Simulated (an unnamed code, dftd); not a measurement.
Species: C3H3, charge 0, doublet. C3H3 (SMILES [C]#CC, doublet).
B3LYP-D3(BJ)/def2-TZVP minimum from the unnamed code:
```
C
H 1 1.0921
H 1 1.0921 2 109.45
H 1 1.0948 2 107.59 3 -116.62
C 1 1.4493 2 111.24 4 -120.05
C 5 1.2489 1 163.28 2 118.85
```
Charge 0, spin multiplicity 2.

Quantity: enthalpy of formation at 298 K (by atomisation, with harmonic B3LYP-D3(BJ) thermal terms and the atoms' measured values of the G2/97 table; no spin-orbit terms), in kcal/mol. Open shells are spin-unrestricted; no spin-orbit coupling. Cores are frozen in correlated methods. Rows without X2C or -DK are non-relativistic. CBS(X,Y): correlation extrapolated as X^-3, Hartree-Fock from the larger set. A bracket is a step between two methods taken in the basis named. Functionals run without relativity, which enters their misses. Double hybrids freeze cores in their MP2 part. 'core' is core correlation in cc-pwCVTZ, 'X2C' scalar relativity in cc-pVTZ-DK, both at CCSD(T). Where a partner has so few electrons that a lower coupled-cluster level is exact, that level stands in. The UHF reference of C3H3 ([C]#CC, doublet) is spin-contaminated (<S^2> up to 0.09 over the pure value in the sets run). The determinant of C3H3 ([C]#CC, doublet) is a saddle point of the SCF energy; a lower one exists, which strains HF and MP2.

| level | program | enthalpy of formation at 298 K (kcal/mol) | difference against the last row |
|---|---|---|---|
| HF/cc-pVDZ | unnamed code | 293.7 | 169.1 |
| r2SCAN-D3(BJ)/def2-TZVPD | unnamed code + dftd3 | 121.7 | -2.9 |
| r2SCANh-D4/def2-TZVPD | unnamed code + dftd4 | 126.7 | 2.1 |
| CAM-B3LYP/def2-TZVPD | unnamed code | 126.9 | 2.3 |
| B2PLYP-D4/def2-TZVPD | unnamed code + dftd4 | 132.4 | 7.8 |
| B2GP-PLYP/def2-TZVPD | unnamed code | 136.9 | 12.3 |
| CCSD/cc-pVDZ | unnamed code | 179.4 | 54.8 |
| CCSDT(Q)/aug-cc-pVDZ | unnamed code | 168.3 | 43.7 |
| CCSD(T)/CBS(cc-pVTZ,cc-pVQZ) + [CCSDT(Q) - CCSD(T)]/cc-pVDZ + core + X2C | unnamed code | 124.6 | 0.0 |
